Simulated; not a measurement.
A reaction path, image by image

CH$_{4}$FNO, singlet, from a complex of CH₃NO ([NH][CH][OH]) + HF to a complex of CH₃NO ([NH2][CH][O]) + HF; PBE-D4/def2-SVP. Settings:

```yaml
hamiltonian: {xc: pbe, dispersion: d4}
neb:
  images: 7
  climbing: immediate
  max_iterations: 60
  initial_path: idpp
```

First end:

H1  (-1.162, -0.697, 0.432)
O2  (-0.490, -1.313, 0.061)
C3  (0.552, -0.607, -0.317)
H4  (1.341, -1.229, -0.741)
N5  (0.610, 0.656, -0.192)
H6  (-0.712, 1.132, 0.450)
F7  (-1.614, 0.997, 0.834)
H8  (1.474, 1.061, -0.526)
(Å)

Second end:

H1  (-1.519, -0.300, 0.637)
O2  (-0.466, -1.304, 0.051)
C3  (0.518, -0.673, -0.310)
H4  (1.385, -1.185, -0.755)
N5  (0.651, 0.651, -0.211)
H6  (-0.107, 1.189, 0.189)
F7  (-1.947, 0.514, 0.924)
H8  (1.486, 1.109, -0.526)
(Å)

The ends were relaxed with PBE0-D4 in triple zeta, so they are not quite minima here (largest force components 1.02 and 0.92 eV/Å).

Energies along the converged band: It took 8 iterations. Path lengths are measured after rigid turns and shifts between images are taken out.
| image | path length (Å) | energy (eV) |
| --- | --- | --- |
| 0 | 0.00 | 0.000 |
| 1 | 0.21 | -0.073 |
| 2 (climbing) | 0.42 | -0.044 |
| 3 | 0.57 | -0.090 |
| 4 | 0.72 | -0.240 |
| 5 | 0.87 | -0.382 |
| 6 | 1.02 | -0.448 |
| 7 | 1.17 | -0.460 |
| 8 | 1.32 | -0.398 |
Energies count from the first end.

The images between the ends:
Image 1:
```json
{"atom": "H1", "x (Å)": "-1.1810", "y (Å)": "-0.5799", "z (Å)": "0.4565"}
{"atom": "O2", "x (Å)": "-0.5293", "y (Å)": "-1.2834", "z (Å)": "0.0828"}
{"atom": "C3", "x (Å)": "0.5291", "y (Å)": "-0.6076", "z (Å)": "-0.3078"}
{"atom": "H4", "x (Å)": "1.3260", "y (Å)": "-1.2476", "z (Å)": "-0.7418"}
{"atom": "N5", "x (Å)": "0.6106", "y (Å)": "0.6792", "z (Å)": "-0.1869"}
{"atom": "H6", "x (Å)": "-0.6496", "y (Å)": "1.0844", "z (Å)": "0.4181"}
{"atom": "F7", "x (Å)": "-1.5915", "y (Å)": "0.8673", "z (Å)": "0.8082"}
{"atom": "H8", "x (Å)": "1.4859", "y (Å)": "1.0875", "z (Å)": "-0.5291"}
```

Image 2:
```json
{"atom": "H1", "x (Å)": "-1.2083", "y (Å)": "-0.4976", "z (Å)": "0.4745"}
{"atom": "O2", "x (Å)": "-0.5521", "y (Å)": "-1.2735", "z (Å)": "0.0876"}
{"atom": "C3", "x (Å)": "0.5006", "y (Å)": "-0.6211", "z (Å)": "-0.3001"}
{"atom": "H4", "x (Å)": "1.3135", "y (Å)": "-1.2366", "z (Å)": "-0.7398"}
{"atom": "N5", "x (Å)": "0.5853", "y (Å)": "0.6757", "z (Å)": "-0.1747"}
{"atom": "H6", "x (Å)": "-0.5154", "y (Å)": "1.0427", "z (Å)": "0.3599"}
{"atom": "F7", "x (Å)": "-1.5663", "y (Å)": "0.7847", "z (Å)": "0.7954"}
{"atom": "H8", "x (Å)": "1.4427", "y (Å)": "1.1257", "z (Å)": "-0.5028"}
```

Image 3:
```json
{"atom": "H1", "x (Å)": "-1.2421", "y (Å)": "-0.4285", "z (Å)": "0.4976"}
{"atom": "O2", "x (Å)": "-0.5481", "y (Å)": "-1.2794", "z (Å)": "0.0904"}
{"atom": "C3", "x (Å)": "0.4907", "y (Å)": "-0.6367", "z (Å)": "-0.2929"}
{"atom": "H4", "x (Å)": "1.3210", "y (Å)": "-1.2309", "z (Å)": "-0.7329"}
{"atom": "N5", "x (Å)": "0.5754", "y (Å)": "0.6723", "z (Å)": "-0.1720"}
{"atom": "H6", "x (Å)": "-0.4267", "y (Å)": "1.0448", "z (Å)": "0.3149"}
{"atom": "F7", "x (Å)": "-1.5949", "y (Å)": "0.7197", "z (Å)": "0.7921"}
{"atom": "H8", "x (Å)": "1.4248", "y (Å)": "1.1386", "z (Å)": "-0.4974"}
```

Image 4:
```json
{"atom": "H1", "x (Å)": "-1.2916", "y (Å)": "-0.3601", "z (Å)": "0.5265"}
{"atom": "O2", "x (Å)": "-0.5330", "y (Å)": "-1.2988", "z (Å)": "0.0834"}
{"atom": "C3", "x (Å)": "0.4870", "y (Å)": "-0.6547", "z (Å)": "-0.2909"}
{"atom": "H4", "x (Å)": "1.3359", "y (Å)": "-1.2223", "z (Å)": "-0.7332"}
{"atom": "N5", "x (Å)": "0.5755", "y (Å)": "0.6660", "z (Å)": "-0.1723"}
{"atom": "H6", "x (Å)": "-0.3497", "y (Å)": "1.0590", "z (Å)": "0.2794"}
{"atom": "F7", "x (Å)": "-1.6381", "y (Å)": "0.6600", "z (Å)": "0.7992"}
{"atom": "H8", "x (Å)": "1.4141", "y (Å)": "1.1508", "z (Å)": "-0.4923"}
```

Image 5:
```json
{"atom": "H1", "x (Å)": "-1.3543", "y (Å)": "-0.3116", "z (Å)": "0.5621"}
{"atom": "O2", "x (Å)": "-0.5139", "y (Å)": "-1.3229", "z (Å)": "0.0699"}
{"atom": "C3", "x (Å)": "0.4906", "y (Å)": "-0.6745", "z (Å)": "-0.2980"}
{"atom": "H4", "x (Å)": "1.3563", "y (Å)": "-1.2136", "z (Å)": "-0.7479"}
{"atom": "N5", "x (Å)": "0.5861", "y (Å)": "0.6549", "z (Å)": "-0.1782"}
{"atom": "H6", "x (Å)": "-0.2785", "y (Å)": "1.0856", "z (Å)": "0.2552"}
{"atom": "F7", "x (Å)": "-1.7005", "y (Å)": "0.6236", "z (Å)": "0.8270"}
{"atom": "H8", "x (Å)": "1.4144", "y (Å)": "1.1585", "z (Å)": "-0.4901"}
```

Image 6:
```json
{"atom": "H1", "x (Å)": "-1.4291", "y (Å)": "-0.2886", "z (Å)": "0.5972"}
{"atom": "O2", "x (Å)": "-0.4921", "y (Å)": "-1.3402", "z (Å)": "0.0598"}
{"atom": "C3", "x (Å)": "0.5026", "y (Å)": "-0.6874", "z (Å)": "-0.3046"}
{"atom": "H4", "x (Å)": "1.3836", "y (Å)": "-1.2056", "z (Å)": "-0.7584"}
{"atom": "N5", "x (Å)": "0.6042", "y (Å)": "0.6479", "z (Å)": "-0.1918"}
{"atom": "H6", "x (Å)": "-0.2244", "y (Å)": "1.1155", "z (Å)": "0.2333"}
{"atom": "F7", "x (Å)": "-1.7805", "y (Å)": "0.6072", "z (Å)": "0.8586"}
{"atom": "H8", "x (Å)": "1.4358", "y (Å)": "1.1512", "z (Å)": "-0.4942"}
```

Image 7:
```json
{"atom": "H1", "x (Å)": "-1.4975", "y (Å)": "-0.2895", "z (Å)": "0.6291"}
{"atom": "O2", "x (Å)": "-0.4796", "y (Å)": "-1.3361", "z (Å)": "0.0532"}
{"atom": "C3", "x (Å)": "0.5140", "y (Å)": "-0.6878", "z (Å)": "-0.3095"}
{"atom": "H4", "x (Å)": "1.4002", "y (Å)": "-1.2014", "z (Å)": "-0.7635"}
{"atom": "N5", "x (Å)": "0.6325", "y (Å)": "0.6489", "z (Å)": "-0.2016"}
{"atom": "H6", "x (Å)": "-0.1733", "y (Å)": "1.1485", "z (Å)": "0.2138"}
{"atom": "F7", "x (Å)": "-1.8658", "y (Å)": "0.5816", "z (Å)": "0.8959"}
{"atom": "H8", "x (Å)": "1.4696", "y (Å)": "1.1358", "z (Å)": "-0.5175"}
```

The band counts as converged below 0.05 eV/Å. Hardware: 2 CPU threads of an Intel Xeon 6975P-C, shared host. Wall time about 39 s.
